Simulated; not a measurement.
Input file:

```yaml
crystal:
  periodic: [false, false, false]
  atoms:
    - {symbol: O, position_ang: [-0.015433, -0.009008, -1.349333]}
    - {symbol: C, position_ang: [-0.016266, -0.025151, -0.207761]}
    - {symbol: Si, position_ang: [0.031698, 0.034159, 1.557094]}
basis:
  gaussian: {orbitals: cc-pVDZ}
magnetization: {spin_polarized: false, initial_magnetization: 2}
correlation: {active_space: {window: {electrons: 8, orbitals: 6}, states: [{multiplicity: 3, weights: [1, 1, 0.5]}]}}
```

```sh
$ dft run in.yaml --threads 1 --pin off --events-out ev --progress --plain --max-ram 2393MiB
```

Problem. Roughly how long does this take on 1 thread of Arm Neoverse V1, shared host, and how much host memory?

Solution. 7 s wall and 0.19 GiB.

```
812 factors; integrals over basis functions are off by at most 1.7e-7 eV
mean field evaluation 1: about -10926.5043 eV, gradient 2.4e1 eV
mean field evaluation 2: about -10926.5100 eV, gradient 2.4e1 eV
mean field evaluation 4: about -10928.1994 eV, gradient 2.8e0 eV
mean field evaluation 8: about -10928.2424 eV, gradient 4.0e-1 eV
mean field evaluation 16: about -10925.2421 eV, gradient 3.8e0 eV
mean field evaluation 32: about -10928.2339 eV, gradient 7.1e-1 eV
mean field -10928.24327532 eV, -401.6055329385 hartree, gradient 2.0e-6 eV, S^2 2.000000; 3 other end points of the search recorded, 0 dependent functions left out
reference -10928.24327532 eV, -401.6055329385 hartree; 15, 13 occupied and 31, 33 virtual orbitals, 812 factors
state -10928.89673750 eV, -401.6295472310 hartree
state -10925.63323752 eV, -401.5096158186 hartree
state -10925.54467681 eV, -401.5063612725 hartree
Total energy: -10926.92092537 eV, -401.5569374743 hartree
```

The total printed last is the weighted mean of the 3 states, 1.976 eV above the lowest of them, and is no single state's energy.
